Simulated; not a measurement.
The gradient vanishes at this geometry of [SiCl4]+ (point group C2v).

```xyz
5

Cl    -1.2624    -1.2599    -1.1023
Si    -0.1070    -0.1930     0.0774
Cl    -0.4318     1.8655    -0.0820
Cl     0.1166    -0.8066     1.9317
Cl     1.6847     0.3940    -0.8247
```
Charge +1, spin multiplicity 2.

Q: Is this stationary point a minimum or a saddle point for PBE0/def2-TZVP, unrestricted? Give the evidence from the Hessian.

A: Minimum. Harmonic wavenumbers (cm⁻¹): 119, 159, 186, 203, 216, 397, 420, 655, 723. No other multiplicity that converged ends lower. At this point <S²> = 0.76.
